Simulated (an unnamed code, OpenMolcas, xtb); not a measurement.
**Ligand exchange: NOF + HOF → HNO2 + F2**

Species: NOF (nitrosyl fluoride) `O=NF`, singlet; HOF `OF`, singlet; HNO2 (nitrous acid) `O=NO`, singlet; F2 (fluorine), singlet. The partners trade F for OH: N–F and F–OH bonds give way to N–OH and F–F.

Shapes, held fixed at every level: PBE0-D4/def2-TZVP. Flexible molecules stand in one conformer, not always the lowest. Programs: unnamed code, OpenMolcas 26.06, xtb 6.7.1. Electronic energies: no zero-point or thermal term.

```tsv
level	kind	ΔE (kJ/mol)	core time (sum over the molecules)
GFN2-xTB	semi-empirical	+55.9	–
HF/3-21G	Hartree–Fock	+66.7	0.37 s
PBE/STO-3G	GGA	+0.2	1.6 s
r2SCAN/STO-3G	meta-GGA	-4.2	3.9 s
r2SCAN0/STO-3G	global hybrid	-19.0	4.2 s
MP2/STO-3G	perturbation theory	-29.9	0.25 s
CCSD(T)/STO-3G	coupled cluster or CI	-28.4	0.42 s
CCSDT(Q)/STO-3G	coupled cluster or CI	-24.3	1.1 s
B3LYP/6-31G* (spherical functions)	global hybrid	+84.2	4.2 s
```

B3LYP/6-31G* (spherical functions) gives ΔE = +84.2 kJ/mol; the levels span -29.9 to +84.2. They disagree on the sign: 4 of 9 are positive. The median of the levels is -4.2. No measured value is set beside it here. T1 is large for NOF (0.027), HNO2 (0.022), so single-reference values are less sure there. B3LYP/6-31G* (spherical functions) lies outside the range of all other levels here, so it shouldn't be taken on trust. Core time is wall time times threads, on shared x86 and Arm servers, and rough. Rows in sets without polarisation functions are far from converged.

Run times: timed runs behind this, on 1 to 2 threads of various AMD EPYC, Arm Neoverse and Intel Xeon processors. Among them: PBE0-D4/def2-TZVP vibrational analysis in the unnamed code (2 runs, 3 atoms), 3.3 to 9 s each on 2 threads. Each time covers all that its run computed. The hosts were shared with other jobs. The unnamed code was a development build.
